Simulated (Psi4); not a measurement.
**Si2NH6 (SMILES [SiH2]N[SiH3]), step by step**

Aim: a series of 8 runs (UCAM-B3LYP/def2-SVP) of H6NSi2. 

The results are computed with Psi4 1.11.

### Step 1. The structure to begin with

The species is Si2NH6 (9 atoms), meant as a doublet with charge 0. As SMILES, `[SiH2]N[SiH3]`. The shape is that of a PBE0-D4/def2-TZVP optimisation. This is one conformer, not always the lowest.

Bond lengths: Si1–N2 1.730 Å, N2–Si3 1.731 Å, Si1–H4 1.491 Å, Si1–H5 1.494 Å, N2–H6 1.011 Å, Si3–H7 1.488 Å, Si3–H8 1.483 Å, Si3–H9 1.488 Å. Some angles: Si1–N2–Si3 128.1°, Si1–N2–H6 115.1°, Si3–N2–H6 116.2°, N2–Si1–H4 107.7°, N2–Si1–H5 108.7°, N2–Si3–H7 111.1°, N2–Si3–H8 107.0°, N2–Si3–H9 112.0°, H4–Si1–H5 110.7°, H7–Si3–H8 109.8°.

### Step 2. The energy at UCAM-B3LYP/def2-SVP (density fitting) (run 1)

File job.dat:

```
memory 1600 MB

molecule system {
  0 2
  Si    -1.200900     0.925300    -0.948400
  N      0.196900     0.625800     0.025200
  Si     0.611700    -0.820500     0.880200
  H     -1.616500    -0.372000    -1.554500
  H     -0.842900     1.913400    -2.010900
  H      0.764100     1.439300     0.222200
  H      1.982600    -1.276500     0.525400
  H     -0.378200    -1.853400     0.488500
  H      0.571600    -0.627700     2.355400
  symmetry c1
}

set {
  basis def2-SVP
  reference uks
}

energy_value, wavefunction = energy("cam-b3lyp", return_wfn=True)
print_variables()
```

Run with:

```sh
$ psi4 -i job.dat -o job.out -n 1
```

job.out:

```text
[...]
  Running in c1 symmetry.
[...]
  Nuclear repulsion =  147.533691464414403
[...]
  Multiplicity = 2
[...]
  Nalpha       = 21
  Nbeta        = 20
[...]
    Number of basis functions: 80
[...]
   @DF-UKS iter   1:  -636.90126993236311   -4.11650e-01   7.85829e-03 DIIS/ADIIS
[...]
   @DF-UKS iter   8:  -637.07937618111362   -1.18851e-07   8.80989e-07 DIIS
[...]
   @S^2 Observed:                7.519640130E-01
[...]
    Orbital Energies [Eh]
    ---------------------
    Alpha Occupied:
       1A    -66.201424     2A    -66.194009     3A    -14.388393
       4A     -5.370011     5A     -5.363561     6A     -3.732989
       7A     -3.731831     8A     -3.731445     9A     -3.727932
      10A     -3.725225    11A     -3.724014    12A     -0.926372
      13A     -0.630017    14A     -0.607865    15A     -0.512523
      16A     -0.452315    17A     -0.433019    18A     -0.412654
      19A     -0.400144    20A     -0.361873    21A     -0.242481
    Alpha Virtual:
      22A      0.054409    23A      0.101137    24A      0.112126
      25A      0.124446    26A      0.134176    27A      0.141215
[...]
  @DF-UKS Final Energy:  -637.07937618111362
   => Energetics <=
    Nuclear Repulsion Energy =            147.5336914644144031
    One-Electron Energy =               -1173.4153286011594446
    Two-Electron Energy =                 427.1285147101199300
    DFT Exchange-Correlation Energy =     -38.3262537544885689
    Empirical Dispersion Energy =           0.0000000000000000
    VV10 Nonlocal Energy =                  0.0000000000000000
    Total Energy =                       -637.0793761811136164
[...]
 Multipole Moments:
 ------------------------------------------------------------------------------------
     Multipole            Electronic (a.u.)      Nuclear  (a.u.)        Total (a.u.)
 ------------------------------------------------------------------------------------
 L = 1.  Multiply by 2.5417464519 to convert [e a0] to [Debye]
 Dipole X            :         -1.1387530            1.4243407            0.2855877
 Dipole Y            :          1.7753909           -1.5412695            0.2341214
 Dipole Z            :          0.0298511            0.1368717            0.1667228
 Magnitude           :                                                    0.4051786
[...]
```

Wall time 6.6 s (1 thread of Intel Xeon 6975P-C (Granite Rapids), shared host); peak memory 0.65 GiB.

### Step 3. The distorted shape: the energy at UCAM-B3LYP/def2-SVP (density fitting) (run 2)

File input.dat:

```
memory 1600 MB

molecule {
  0 2
  Si    -1.88073292     1.61929120    -1.89279882
  N      0.76072626     1.05331822    -0.05296146
  Si     1.54458466    -1.67979267     1.56275437
  H     -2.66610310    -0.83225050    -3.03816182
  H     -1.20421097     3.48652958    -3.90063283
  H      1.83257892     2.59061043     0.31931458
  H      3.74657101    -2.41223540     0.99286211
  H     -0.32605524    -3.63169078     0.82254865
  H      1.46880664    -1.31545347     4.35047835
  units bohr
  symmetry c1
}

set {
  basis     def2-SVP
  reference uks
}

set reference uhf
set stability_analysis follow
set max_attempts 5
energy('scf')
set reference uks
set stability_analysis none
set guess read
set guess_mix false

result = energy('cam-b3lyp')
```

Run with:

```sh
$ psi4 -i input.dat -o output.dat -n 1
```

output.dat:

```text
[...]
  Running in c1 symmetry.
[...]
  Nuclear repulsion =  148.638929539541067
[...]
  Multiplicity = 2
[...]
  Nalpha       = 21
  Nbeta        = 20
[...]
    Number of basis functions: 80
[...]
   @DF-UHF iter   1:  -635.46233187247947   -5.47896e-01   4.88881e-03 ADIIS/DIIS
[...]
   @DF-UKS iter   7:  -637.05550102398115   -1.03662e-07   7.36616e-07 DIIS
[...]
   @S^2 Observed:                7.519984518E-01
[...]
    Orbital Energies [Eh]
    ---------------------
    Alpha Occupied:
       1A    -66.192110     2A    -66.182891     3A    -14.385478
       4A     -5.361637     5A     -5.359351     6A     -3.726010
       7A     -3.723280     8A     -3.722118     9A     -3.721684
      10A     -3.720902    11A     -3.720231    12A     -0.924133
      13A     -0.639197    14A     -0.606608    15A     -0.517499
      16A     -0.450108    17A     -0.442354    18A     -0.412035
      19A     -0.401498    20A     -0.362427    21A     -0.240696
    Alpha Virtual:
      22A      0.055432    23A      0.106894    24A      0.113691
      25A      0.127005    26A      0.135566    27A      0.145103
[...]
  @DF-UKS Final Energy:  -637.05550102398115
   => Energetics <=
    Nuclear Repulsion Energy =            148.6389295395410670
    One-Electron Energy =               -1175.6599838921779337
    Two-Electron Energy =                 428.3407588408248898
    DFT Exchange-Correlation Energy =     -38.3752055121692663
    Empirical Dispersion Energy =           0.0000000000000000
    VV10 Nonlocal Energy =                  0.0000000000000000
    Total Energy =                       -637.0555010239811509
[...]
 Multipole Moments:
 ------------------------------------------------------------------------------------
     Multipole            Electronic (a.u.)      Nuclear  (a.u.)        Total (a.u.)
 ------------------------------------------------------------------------------------
 L = 1.  Multiply by 2.5417464519 to convert [e a0] to [Debye]
 Dipole X            :         -0.8403773            1.2469919            0.4066146
 Dipole Y            :          1.6690565           -1.4822783            0.1867783
 Dipole Z            :         -0.0320486            0.1827708            0.1507222
 Magnitude           :                                                    0.4721639
[...]
```

Wall time 6.9 s (1 thread of Intel Xeon 6975P-C (Granite Rapids), shared host); peak memory 0.66 GiB.

Runs 3 to 7 aren't shown in full; the table further down has their settings and results.

### Step 4. The distorted shape: the energy at UCAM-B3LYP/def2-SVP (density fitting) (run 8)

File job.in:

```
memory 1600 mb

molecule {
  0 2
  Si    -3.942669     1.837290    -0.238808
  N     -2.544869     1.537790     0.734792
  Si    -2.130069     0.091490     1.589792
  H     -4.358269     0.539990    -0.844908
  H     -3.584669     2.825390    -1.301308
  H     -1.977669     2.351290     0.931792
  H      1.982600    -1.276500     0.525400
  H     -3.119969    -0.941410     1.198092
  H     -2.170169     0.284290     3.064992
  symmetry c1
}

set basis def2-SVP
set reference uks

set reference uhf
set stability_analysis follow
set max_attempts 5
energy("scf")
set reference uks
set stability_analysis none
set guess read
set guess_mix false

E, wfn = energy("cam-b3lyp", return_wfn=True)
print_variables()
```

Run with:

```sh
$ psi4 -n 1 job.in job.out
```

job.out:

```text
[...]
  Running in c1 symmetry.
[...]
  Nuclear repulsion =  142.435464480528452
[...]
  Multiplicity = 2
[...]
  Nalpha       = 21
  Nbeta        = 20
[...]
    Number of basis functions: 80
[...]
   @DF-UHF iter   1:  -635.19309463503760   -6.52369e-01   4.43186e-03 ADIIS/DIIS
[...]
   @DF-UKS iter   7:  -636.93354907838250   -2.29564e-07   9.42797e-07 DIIS
[...]
   @S^2 Observed:                1.620992243E+00
[...]
    Orbital Energies [Eh]
    ---------------------
    Alpha Occupied:
       1A    -66.196095     2A    -66.195109     3A    -14.401736
       4A     -5.366131     5A     -5.364362     6A     -3.730455
       7A     -3.727744     8A     -3.727551     9A     -3.726493
      10A     -3.726159    11A     -3.723989    12A     -0.930969
      13A     -0.618187    14A     -0.605219    15A     -0.501482
      16A     -0.451862    17A     -0.416047    18A     -0.410531
      19A     -0.381515    20A     -0.375013    21A     -0.248447
    Alpha Virtual:
      22A     -0.039957    23A      0.057578    24A      0.110153
      25A      0.125348    26A      0.134208    27A      0.138715
[...]
  @DF-UKS Final Energy:  -636.93354907838250
   => Energetics <=
    Nuclear Repulsion Energy =            142.4354644805284522
    One-Electron Energy =               -1163.1029556883386249
    Two-Electron Energy =                 421.9857092927048825
    DFT Exchange-Correlation Energy =     -38.2517671632772647
    Empirical Dispersion Energy =           0.0000000000000000
    VV10 Nonlocal Energy =                  0.0000000000000000
    Total Energy =                       -636.9335490783824980
[...]
 Multipole Moments:
 ------------------------------------------------------------------------------------
     Multipole            Electronic (a.u.)      Nuclear  (a.u.)        Total (a.u.)
 ------------------------------------------------------------------------------------
 L = 1.  Multiply by 2.5417464519 to convert [e a0] to [Debye]
 Dipole X            :         -3.6033804            3.7886880            0.1853076
 Dipole Y            :          2.6470066           -2.3277184            0.3192882
 Dipole Z            :          0.5886910           -0.4750405            0.1136505
 Magnitude           :                                                    0.3862646
[...]
```

Run time: 6.9 s. Hardware: 1 thread of Intel Xeon 6975P-C (Granite Rapids), shared host; peak memory 0.63 GiB.

### Step 5. All runs side by side

```
run                start        partner  energy (Eh)  dipole moment (D)  HOMO energy (eV)  LUMO energy (eV)  wall time
  1                    –           base  -637.079376               1.03             -6.60             -0.85      6.6 s
  2  stable UHF solution  Si3–H7 1.26 Å  -637.055501               1.20             -6.55             -0.80      6.9 s
  3  stable UHF solution  Si3–H7 1.71 Å  -637.067663               0.95             -6.66             -0.93      6.9 s
  4  stable UHF solution  Si3–H7 1.93 Å  -637.043317               1.09             -6.73             -1.03      7.2 s
  5  stable UHF solution  Si3–H7 2.23 Å  -637.006928               1.57             -6.83             -1.20        9 s
  6  stable UHF solution  Si3–H7 2.68 Å  -636.963022               1.85             -6.96             -1.30      8.1 s
  7  stable UHF solution  Si3–H7 3.27 Å  -636.935542               1.23             -6.45             -1.66      7.5 s
  8  stable UHF solution  Si3–H7 4.46 Å  -636.933549               0.98             -6.76             -1.10      6.9 s
```

### Step 6. Outcome

| quantity | value |
| --- | --- |
| distorted shape, run 8: total energy | -636.93355 Eh |
| distorted shape, run 8: dipole moment | 0.98 D |
| distorted shape, run 8: HOMO energy (highest over α and β) | -6.76 eV |
| distorted shape, run 8: LUMO energy (lowest over α and β) | -1.10 eV |
| distorted shape, run 8: ⟨S²⟩ | 1.621 |
| energy change with the Si3–H7 bond stretched from 1.488 to 2.231 Å | 1.971 eV |
| energy change with the Si3–H7 bond shortened from 1.488 to 1.265 Å | 0.650 eV |
| energy change with the Si3–H7 bond stretched from 1.488 to 1.934 Å | 0.981 eV |
| energy change with the Si3–H7 bond stretched from 1.488 to 1.711 Å | 0.319 eV |
| energy change with the Si3–H7 bond stretched from 1.488 to 3.273 Å | 3.914 eV |
| energy change with the Si3–H7 bond stretched from 1.488 to 4.463 Å | 3.968 eV |
| energy change with the Si3–H7 bond stretched from 1.488 to 2.678 Å | 3.166 eV |

With the Si3–H7 bond stretched from 1.488 to 2.231 Å the energy rises by 1.97 eV (45 kcal/mol). The first shape isn't relaxed at this level, so the change isn't measured from a minimum. With the Si3–H7 bond shortened from 1.488 to 1.265 Å the energy rises by 0.65 eV (62.7 kJ/mol). With the Si3–H7 bond stretched from 1.488 to 1.934 Å the energy rises by 0.98 eV (22.6 kcal/mol). With the Si3–H7 bond stretched from 1.488 to 1.711 Å the energy rises by 0.32 eV (30.8 kJ/mol). With the Si3–H7 bond stretched from 1.488 to 3.273 Å the energy rises by 3.91 eV (378 kJ/mol). With the Si3–H7 bond stretched from 1.488 to 4.463 Å the energy rises by 3.97 eV (383 kJ/mol). The lowest energy is that of run 1; the highest lies 3.968 eV above it. Spin contamination of the reference: run 8 ⟨S²⟩ = 1.62, run 7 ⟨S²⟩ = 1.58, run 6 ⟨S²⟩ = 1.08. Where it is this large, the reference is a mixture of spin states, and values that rest on it are in doubt. All runs together took 59 s, the longest 9 s.
